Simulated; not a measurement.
Input file:

```yaml
crystal:
  periodic: [false, false, false]
  atoms:
    - {symbol: B, position_ang: [0.000000, 0.000000, 0.049431]}
    - {symbol: O, position_ang: [0.000000, 0.000000, -1.271569]}
    - {symbol: H, position_ang: [0.000000, 0.000000, 1.222138]}
basis:
  gaussian: {orbitals: cc-pVDZ}
magnetization: {spin_polarized: false}
correlation: {method: ccsdt_q_b, electrons: all}
accuracy: high
```

```sh
$ dft run in.yaml --threads 1 --pin off --events-out ev --progress --plain --max-ram 2393MiB
```

The program prints:

```
615 factors; integrals over basis functions are off by at most 3.3e-9 eV
mean field evaluation 1: about -2721.1372 eV, gradient 4.1e1 eV
mean field evaluation 2: about -2721.1386 eV, gradient 4.1e1 eV
mean field evaluation 4: about -2725.1038 eV, gradient 2.3e0 eV
mean field evaluation 8: about -2725.1321 eV, gradient 1.5e-1 eV
mean field evaluation 16: about -2721.2550 eV, gradient 4.5e1 eV
mean field -2725.13228509 eV, -100.1467643160 hartree, gradient 1.9e-8 eV, S^2 0.000000; 0 other end points of the search recorded, 0 dependent functions left out
reference -2725.13228509 eV, -100.1467643160 hartree; 7, 7 occupied and 26, 26 virtual orbitals, 615 factors
second order -7.77777170 eV of doubles, -0.00000000 eV of singles
cycle   1  -7.40585282 eV  change    3.7e-1 eV  update   1.4e-1
cycle   2  -7.91246649 eV  change   -5.1e-1 eV  update   1.0e-1
cycle   3  -8.23429873 eV  change   -3.2e-1 eV  update   3.1e-2
cycle   4  -8.22117551 eV  change    1.3e-2 eV  update   1.1e-2
cycle   5  -8.20990633 eV  change    1.1e-2 eV  update   3.8e-3
cycle   6  -8.21184862 eV  change   -1.9e-3 eV  update   2.2e-3
cycle   7  -8.21384377 eV  change   -2.0e-3 eV  update   5.9e-4
cycle   8  -8.21411495 eV  change   -2.7e-4 eV  update   3.1e-4
cycle   9  -8.21391376 eV  change    2.0e-4 eV  update   8.8e-5
cycle  10  -8.21394895 eV  change   -3.5e-5 eV  update   3.6e-5
cycle  11  -8.21389880 eV  change    5.0e-5 eV  update   1.8e-5
cycle  12  -8.21389971 eV  change   -9.1e-7 eV  update   5.0e-6
cycle  13  -8.21390344 eV  change   -3.7e-6 eV  update   2.6e-6
cycle  14  -8.21390404 eV  change   -6.0e-7 eV  update   8.0e-7
cycle  15  -8.21390506 eV  change   -1.0e-6 eV  update   4.1e-7
cycle  16  -8.21390490 eV  change    1.6e-7 eV  update   2.2e-7
cycle  17  -8.21390458 eV  change    3.1e-7 eV  update   8.9e-8
cycle  18  -8.21390455 eV  change    3.5e-8 eV  update   4.3e-8
cycle  19  -8.21390451 eV  change    3.8e-8 eV  update   2.3e-8
cycle  20  -8.21390450 eV  change    9.7e-9 eV  update   1.1e-8
cycle  21  -8.21390449 eV  change    7.6e-9 eV  update   5.5e-9
cycle  22  -8.21390449 eV  change    2.1e-9 eV  update   1.9e-9
cycle  23  -8.21390449 eV  change   -1.6e-9 eV  update  7.5e-10
cycle  24  -8.21390449 eV  change  -5.9e-10 eV  update  3.8e-10
perturbative correction -0.02403078 eV, -0.0008831147 hartree
Total energy: -2733.37022036 eV, -100.4495028532 hartree
```

Ran on 1 thread of Intel Xeon Platinum 8375C, shared host: 11 s wall, 0.3 GiB peak host memory.
